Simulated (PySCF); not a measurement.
Match the calculated data to a structure.

All candidates are C6H7N.

| technique | computed result |
| --- | --- |
| NMR, other nuclei | isotropic shieldings of nuclei other than C and H, by class: 189 (1 N) ppm [GIAO B97-2/pcSseg-2] |
| Rotational structure | rotational constants A, B, C: 5.688, 2.621, 1.797 GHz [PBE0-D3(BJ)/def2-TZVP] |
| 13C NMR | chemical shifts (computed TMS as zero) by class: 154.6 (1 C), 136.5 (2 C), 123.1 (1 C), 118.7 (2 C) ppm [GIAO B97-2/pcSseg-2] |
| Dipole | 1.66 D [B97-2/pcSseg-2] |
| 1H NMR | chemical shifts (computed TMS as zero) by class: 7.38 (2 H), 6.89 (1 H), 6.76 (2 H), 3.36 (2 H) ppm [GIAO B97-2/pcSseg-2] |

The electronic properties come from PySCF, for the isolated species, density fitting. Levels stand in brackets. Geometry: PBE0-D3(BJ)/def2-TZVP; no solvent, vibrations or thermal averaging. NMR classes are plain means over equivalent atoms (diastereotopic ones count apart unless rotation or inversion swaps them), as if these changed places fast.

**Question.** Which candidate is it?
A. `Nc1ccccc1`
B. `Cc1ccncc1`
C. `C#CCCCC#N`

**Answer.** A. It is `Nc1ccccc1`. Numbering: `[NH2:1][c:2]1[cH:3][cH:4][cH:5][cH:6][cH:7]1`. Its formula, C6H7N, gives 4 degrees of unsaturation: 1 ring and 3 π bonds in the structure found (Kekulé form). 6 carbons fall into 4 classes; from least to most shielded: aromatic carbon bearing nitrogen [C2] (154.6 ppm), aromatic CH carbon [C4/C6] (136.5 ppm, 2 C), aromatic CH carbon [C5] (123.1 ppm), aromatic CH carbon [C3/C7] (118.7 ppm, 2 C). Hydrogen classes from least to most shielded: 2 H on the meta carbons, C4/C6 (7.38 ppm), 1 H on the para carbon, C5 (6.89 ppm), 2 H on the ortho carbons, C3/C7 (6.76 ppm), 2 H on an aniline-type nitrogen, N1 (3.36 ppm). The other shieldings belong to: 189 ppm, aniline-type nitrogen [N1]. The optimised geometry has point group Cs and is an asymmetric top.

The others, at the same levels:
- `Cc1ccncc1` fails: its computed 13C shifts are 158.2 (2 C), 154.1 (1 C), 129.9 (2 C), 23.8 (1 C) ppm, 1H shifts are 8.80 (2 H), 7.24 (2 H), 2.40 (3 H) ppm and rotational constant A is 5.934 GHz (against 5.688 GHz).
- `C#CCCCC#N` fails: it has 6 carbon classes against 4; its computed 13C shifts are 124.6 (1 C), 86.4 (1 C), 74.8 (1 C), 29.5 (1 C), 19.6 (1 C), 17.2 (1 C) ppm, 1H shifts are 2.59 (2 H), 2.54 (2 H), 1.65 (1 H), 1.65 (2 H) ppm and rotational constant A is 4.758 GHz (against 5.688 GHz).

Each candidate is one conformer, not necessarily the lowest. Dipoles, sizes and rotational constants follow the conformer. The torsions of the flexible species, by atom-mapped SMILES:
- `[NH2:1][c:2]1[cH:3][cH:4][cH:5][cH:6][cH:7]1`: H–N1–C2–C3 -158°, H–N1–C2–C3 -24°
- `[CH:1]#[C:2][CH2:3][CH2:4][CH2:5][C:6]#[N:7]`: C2–C3–C4–C5 62°, C3–C4–C5–C6 63°

Wall time of the runs with 14 atoms in the input: B97-2/pcSseg-2 NMR shielding (3 runs), 58 s to 1.8 min each; PBE0-D3(BJ)/def2-TZVP geometry optimisation (3 runs), 3.1 to 12 min each. They ran on 1 to 2 threads of various Intel Xeon processors. This isn't a like-for-like benchmark. The hosts were shared with other jobs.
